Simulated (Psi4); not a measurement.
# CH3BF (SMILES C[B]F) at UB3LYP/cc-pVTZ (sweep point 3)

Aim: the vertical doublet–quartet gap of CH3BF at UB3LYP/cc-pVTZ (sweep point 3), from 2 runs. The job is set up through a Python script.

The calculation is run with Psi4 1.11.

4 further runs of the same task are left out: 4 set aside as unsound or not needed.

## Step 1: The molecule

The species is CH3BF (6 atoms), meant as a doublet with charge 0. As SMILES, `C[B]F`. The coordinates come from a PBE0-D4/def2-TZVP relaxation.

Bond lengths: C1–B2 1.554 Å, B2–F3 1.311 Å, C1–H4 1.094 Å, C1–H5 1.095 Å, C1–H6 1.094 Å. Angles: C1–B2–F3 123.9°, B2–C1–H4 109.5°, B2–C1–H5 112.9°, B2–C1–H6 109.7°, H4–C1–H5 109.3°, H4–C1–H6 105.8°, H5–C1–H6 109.3°.

## Step 2: A single-point energy at UB3LYP/cc-pVTZ (sweep point 3)

job.py reads:

```python
import psi4

psi4.set_memory('1600 MB')
psi4.set_num_threads(1)
psi4.set_output_file('output.dat', False)

geom = psi4.geometry("""
0 2
C     -0.303700     0.310500    -0.173700
B      0.287400    -1.067600     0.235500
F      1.486600    -1.228900     0.739300
H     -1.223500     0.495700     0.389500
H      0.393200     1.138600    -0.009600
H     -0.597900     0.287900    -1.227200
symmetry c1
""")

options = {'basis': 'cc-pVTZ', 'reference': 'uks', 'puream': True, 'scf_type': 'pk', 'dft_radial_points': 35, 'dft_spherical_points': 110, 'maxiter': 150}
psi4.set_options(options)

e, wfn = psi4.energy('b3lyp', molecule=geom, return_wfn=True)
print(f'b3lyp energy: {e:.10f} Eh')
```

Command:

```bash
python job.py
```

output.dat, cut to the lines that bear on the results:

```text
[...]
  Running in c1 symmetry.
[...]
  Nuclear repulsion =   57.584933907497522
[...]
  Multiplicity = 2
[...]
  Nalpha       = 12
  Nbeta        = 11
[...]
    Number of basis functions: 132
[...]
   @UKS iter   1:  -164.36862869660109   -3.31142e-01   6.10096e-03 DIIS/ADIIS
[...]
   @UKS iter   8:  -164.65896031460611   -5.38653e-08   5.98437e-07 DIIS
[...]
   @S^2 Observed:                7.514490125E-01
[...]
    Orbital Energies [Eh]
    ---------------------
    Alpha Occupied:
       1A    -24.710579     2A    -10.169429     3A     -6.819802
       4A     -1.235786     5A     -0.723495     6A     -0.565977
       7A     -0.486828     8A     -0.478859     9A     -0.428743
      10A     -0.415660    11A     -0.394473    12A     -0.198894
    Alpha Virtual:
      13A     -0.030781    14A      0.045438    15A      0.089800
      16A      0.094668    17A      0.106709    18A      0.159311
      19A      0.206933    20A      0.211954    21A      0.250760
      22A      0.252647    23A      0.276931    24A      0.350642
      25A      0.396680    26A      0.412266    27A      0.441036
[...]
  @UKS Final Energy:  -164.65896031460611
   => Energetics <=
    Nuclear Repulsion Energy =             57.5849339074975219
    One-Electron Energy =                -339.2625738703820275
    Two-Electron Energy =                 134.0542503944272426
    DFT Exchange-Correlation Energy =     -17.0355707461488635
    Empirical Dispersion Energy =           0.0000000000000000
    VV10 Nonlocal Energy =                  0.0000000000000000
    Total Energy =                       -164.6589603146061052
[...]
 Multipole Moments:
 ------------------------------------------------------------------------------------
     Multipole            Electronic (a.u.)      Nuclear  (a.u.)        Total (a.u.)
 ------------------------------------------------------------------------------------
 L = 1.  Multiply by 2.5417464519 to convert [e a0] to [Debye]
 Dipole X            :          3.3010782           -3.5504683           -0.2493901
 Dipole Y            :         -4.1222202            4.5778217            0.4556015
 Dipole Z            :          1.8386607           -1.9948182           -0.1561575
 Magnitude           :                                                    0.5423590
[...]
```

The script printed:

```text
b3lyp energy: -164.6589603146 Eh
```

Run time: 5.7 s. Hardware: 1 thread of AMD EPYC 9R45 (Zen 5), shared host; peak memory 0.88 GiB.

## Step 3: The quartet

job.py reads:

```python
import psi4

psi4.set_memory(1600000000)
psi4.set_num_threads(1)
psi4.core.set_output_file('ch3bf.out', False)

geom = psi4.geometry("""
0 4
C     -0.303700     0.310500    -0.173700
B      0.287400    -1.067600     0.235500
F      1.486600    -1.228900     0.739300
H     -1.223500     0.495700     0.389500
H      0.393200     1.138600    -0.009600
H     -0.597900     0.287900    -1.227200
symmetry c1
""")

psi4.set_options(dict(reference='uks', puream=True, scf_type='pk', dft_radial_points=35, dft_spherical_points=110, maxiter=150))

e_tot = psi4.energy('b3lyp/cc-pVTZ', molecule=geom)
print('E =', round(e_tot, 9))
```

Command:

```bash
python job.py
```

ch3bf.out, cut to the lines that bear on the results:

```text
[...]
  Running in c1 symmetry.
[...]
  Nuclear repulsion =   57.584933907497522
[...]
  Multiplicity = 4
[...]
  Nalpha       = 13
  Nbeta        = 10
[...]
    Number of basis functions: 132
[...]
   @UKS iter   1:  -164.03934886541293   -1.86230e-03   6.00234e-03 DIIS/ADIIS
[...]
   @UKS iter  11:  -164.38322254824584   -1.38817e-07   3.76431e-07 DIIS
[...]
   @S^2 Observed:                3.754678175E+00
[...]
    Orbital Energies [Eh]
    ---------------------
    Alpha Occupied:
       1A    -24.717690     2A    -10.264036     3A     -6.786163
       4A     -1.240709     5A     -0.797457     6A     -0.575215
       7A     -0.508511     8A     -0.495517     9A     -0.487940
      10A     -0.466233    11A     -0.458196    12A     -0.192313
      13A     -0.112021
    Alpha Virtual:
      14A      0.022988    15A      0.066278    16A      0.071424
      17A      0.104852    18A      0.163008    19A      0.185533
      20A      0.196623    21A      0.230287    22A      0.239996
      23A      0.256887    24A      0.334418    25A      0.369330
[...]
  @UKS Final Energy:  -164.38322254824584
   => Energetics <=
    Nuclear Repulsion Energy =             57.5849339074975219
    One-Electron Energy =                -338.5597303721732487
    Two-Electron Energy =                 133.6075062861793015
    DFT Exchange-Correlation Energy =     -17.0159323697494500
    Empirical Dispersion Energy =           0.0000000000000000
    VV10 Nonlocal Energy =                  0.0000000000000000
    Total Energy =                       -164.3832225482458398
[...]
 Multipole Moments:
 ------------------------------------------------------------------------------------
     Multipole            Electronic (a.u.)      Nuclear  (a.u.)        Total (a.u.)
 ------------------------------------------------------------------------------------
 L = 1.  Multiply by 2.5417464519 to convert [e a0] to [Debye]
 Dipole X            :          3.0674906           -3.5504683           -0.4829777
 Dipole Y            :         -3.3064968            4.5778217            1.2713249
 Dipole Z            :          1.6450483           -1.9948182           -0.3497699
 Magnitude           :                                                    1.4042341
[...]
```

On the terminal:

```text
E = -164.383222548
```

It took 6.9 s on 1 thread of AMD EPYC 9R45 (Zen 5), shared host; peak memory 0.87 GiB.

## Step 4: Outcome

At UB3LYP/cc-pVTZ (sweep point 3):

```
                                        quantity          value
                           doublet: total energy  -164.65896 Eh
                          doublet: dipole moment         1.38 D
     doublet: HOMO energy (highest over α and β)       -5.41 eV
      doublet: LUMO energy (lowest over α and β)       -1.56 eV
                                   doublet: ⟨S²⟩          0.751
                           quartet: total energy  -164.38322 Eh
                          quartet: dipole moment         3.57 D
     quartet: HOMO energy (highest over α and β)       -3.05 eV
                                   quartet: ⟨S²⟩          3.755
vertical energy of the quartet above the doublet       7.503 eV
```

In words: At this shape the quartet lies 7.50 eV (173 kcal/mol) above the doublet.
